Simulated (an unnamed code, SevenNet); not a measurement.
**How the bulk modulus B0 of chalcopyrite AgGaSe2 moves with the method**

No measured value is used here.

```csv
level (code),value (GPa),cell (Å³/atom)
SevenNet-l3i5,49.2,25.86
LDA (unnamed code),67.4,23.46
PBE (unnamed code),…,25.73
PBE-D3(BJ) (unnamed code),57.0,24.65
PBE-D4 (unnamed code),…,24.54
r²SCAN (unnamed code),57.4,24.87
```

Complete the blanks.


- PBE (unnamed code), value (GPa): 50.3
- PBE-D4 (unnamed code), value (GPa): 58.1

Each level is taken at its own relaxed cell. Cutoffs differ between the levels. The unnamed code's density-functional and Hartree–Fock values are scalar-relativistic unless marked +SOC, with PAW data made under PBE.

Machine-learned potentials (SevenNet-l3i5) are trained on DFT data: a solid inside that data is no test of them.
